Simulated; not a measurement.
```yaml
crystal:
  periodic: [false, false, false]
  atoms:
    - {symbol: C, position_ang: [-0.913646, -0.708610, 1.492139]}
    - {symbol: C, position_ang: [-0.056012, -0.186446, 0.400839]}
    - {symbol: N, position_ang: [1.253502, -0.151208, 0.402010]}
    - {symbol: C, position_ang: [1.616803, 0.407793, -0.793458]}
    - {symbol: C, position_ang: [0.513084, 0.716186, -1.530996]}
    - {symbol: N, position_ang: [-0.549601, 0.330714, -0.755059]}
    - {symbol: H, position_ang: [-0.270618, -1.078619, 2.288442]}
    - {symbol: H, position_ang: [-1.549709, -1.530354, 1.150957]}
    - {symbol: H, position_ang: [-1.562631, 0.068834, 1.905480]}
    - {symbol: H, position_ang: [2.652526, 0.556642, -1.056411]}
    - {symbol: H, position_ang: [0.386588, 1.159115, -2.504740]}
    - {symbol: H, position_ang: [-1.520295, 0.415954, -0.999183]}
basis:
  gaussian: {orbitals: aug-cc-pVDZ}
hamiltonian: {xc: {name: HF}}
correlation: {method: mp2, frozen_orbitals: {C: 0}}
accuracy: high
output: {forces: true}
```

```sh
$ dft run in.yaml --threads 4 --pin off --events-out ev --progress --plain --max-ram 10444MiB
```

Output, abridged:

```
Functional definition: HF
Error: "frozen_orbitals" has no count for N
```

**Question.** Something in this input is off. What?

**Answer.** Frozen orbitals are typed for one element alone, and the program wants a count for each. The program refused the input.
